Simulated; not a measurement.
A run for the program: R-RI-MP2/aug-cc-pV(Q+d)Z on CH4S (SMILES CS). Files ending in .json are basis or fitting sets from the Basis Set Exchange.

Input:
```yaml
crystal:
  periodic: [false, false, false]
  atoms:
    - {symbol: C, position_ang: [-0.26576626, -1.21370703, 3.68027250]}
    - {symbol: S, position_ang: [-0.31561008, 0.57880717, 4.01148720]}
    - {symbol: H, position_ang: [0.14229970, -1.75577546, 4.53013622]}
    - {symbol: H, position_ang: [-1.29934160, -1.52080369, 3.52988093]}
    - {symbol: H, position_ang: [0.30142552, -1.42658005, 2.77662312]}
    - {symbol: H, position_ang: [1.00394305, 0.75245460, 4.19220349]}
basis:
  gaussian:
    orbitals: aug-cc-pV_Q+d_Z.json
    fitting: {mean_field: def2-universal-JKFIT, correlation: aug-cc-pVQZ-RIFIT.json}
magnetization: {spin_polarized: false}
correlation: {method: mp2, electrons: outside_noble_gas}
scf: {lower_state_search: off}
```

Output:

```
WARN dft: RAYON_NUM_THREADS=1 ignored (pool sized by the plan → 1); use --threads N
Functional definition: HF
these checks for a lower state are left out or cut short: stability, starts, cluster_reference, orbital_swaps, neighbouring_geometries, increment
integrals: 0.38 GiB planned
275 factors; integrals over basis functions are off by at most 5.6e0 eV
mean field: 0.59 GiB planned
mean field evaluation 1: about -11910.9208 eV, gradient 2.1e1 eV
mean field evaluation 2: about -11912.0014 eV, gradient 8.1e0 eV
mean field evaluation 4: about -11912.1983 eV, gradient 5.1e-1 eV
mean field -11912.19968763 eV, -437.7652641416 hartree, gradient 1.8e-6 eV, S^2 0.000000; 0 other end points of the search recorded, 0 dependent functions left out
6 core orbitals not correlated
682 factors; their error is unknown
reference -11912.19968763 eV, -437.7652641416 hartree; 7, 7 occupied and 340, 340 virtual orbitals, 682 factors
second order -10.70659699 eV of doubles, -0.00000000 eV of singles
Total energy: -11922.90628462 eV, -438.1587243237 hartree
Checks for a lower state left out: stability, starts, cluster_reference, orbital_swaps, neighbouring_geometries, increment
```

Self-consistency was reached.

Cost: roughly 2.8 core-seconds.
